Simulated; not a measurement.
This script for vertical energies of changing the electron count of C₄H₆, SMILES C=C1CC1 with the program through its Python package holds a mistake.

`ip_c4h6.py`:
```python
from dataclasses import dataclass

import dft


@dataclass(frozen=True)
class RunConfig:
    xc: str = "b3lyp"
    dispersion: str = "d4"


settings = RunConfig()


def single_point(molecule, charge=0, unpaired=0):
    calc = (
        molecule.calculation()
        .functional(settings.xc, dispersion=settings.dispersion)
    )
    if charge:
        calc = calc.charge(charge)
    if unpaired:
        calc = calc.spin("collinear", total=unpaired)
    return calc.run(threads=1).report["free_energy_ev"]

GEOMETRY = """
C    -1.15790    0.67480   -0.78520
C    -0.23250    0.12490   -0.15070
C     0.50230   -1.04380   -0.01830
C     0.82170    0.25770    0.85320
H    -1.74540    0.19730   -1.60040
H    -1.49560    1.75350   -0.56240
H     0.08010   -1.89190    0.46460
H     1.29410   -1.24800   -0.78650
H     1.61010    0.88450    0.68340
H     0.40610    0.23980    1.90520
"""

system = dft.Crystal.molecule()
for line in GEOMETRY.strip().splitlines():
    symbol, *xyz = line.split()
    system = system.atom(symbol, [float(v) for v in xyz])

parent = single_point(system, 0, 0)
cation = single_point(system, 1, 1)
print(f"E(N)   = {parent:.5f} eV")
print(f"E(N-1) = {cation:.5f} eV  (1 unpaired)")
print(f"vertical ionisation energy {cation - parent:.3f} eV")
```

```console
$ python ip_c4h6.py
Traceback (most recent call last):
  File "ip_c4h6.py", line 44, in <module>
    parent = single_point(system, 0, 0)
  File "ip_c4h6.py", line 24, in single_point
    return calc.run(threads=1).report["free_energy_ev"]
           ~~~~~~~~^^^^^^^^^^^
  ...
dft.RefusalError: crystal.periodic: [false, false, false] — plane waves serve no molecule in free space; run it in a periodic box (the manual's SCF settings, § Molecules in a box). Leave crystal.periodic out and type crystal.lattice, kpoints, scf.occupations.method, an open shell's moments and, for an ion, output.charged_corrections. Or set basis.gaussian
$ echo $?
1
```
(Library frames cut from the traceback.)

What is wrong, and how is it mended?

The fault: no basis is stated. The correction:

```diff
--- before
+++ after
@@ -7,2 +7,3 @@
 class RunConfig:
+    basis: str = "aug-cc-pVDZ"
     xc: str = "b3lyp"
@@ -17,2 +18,3 @@
         molecule.calculation()
+        .basis(gaussian=settings.basis)
         .functional(settings.xc, dispersion=settings.dispersion)
```

With that change:

```console
$ python ip_c4h6.py
E(N)   = -4244.00337 eV
E(N-1) = -4234.09668 eV  (1 unpaired)
vertical ionisation energy 9.907 eV
```

Notes:
- Total energies depend on the basis set; only differences at equal settings carry meaning.
- The geometry is a force-field or estimated start, not a minimum of this method, and the basis set is short of its limit. All parts are taken at fixed geometry, without zero-point energy. At an unrelaxed start these energies can be a whole eV from those at the minimum, and a small affinity can change sign.
- b3lyp holds the VWN-RPA fit, as in Gaussian; the form of ORCA and Turbomole is b3lyp5.
- Hardware and time: 21 s on 1 thread of Arm Neoverse V2 (shared host), peak memory 0.45 GiB.
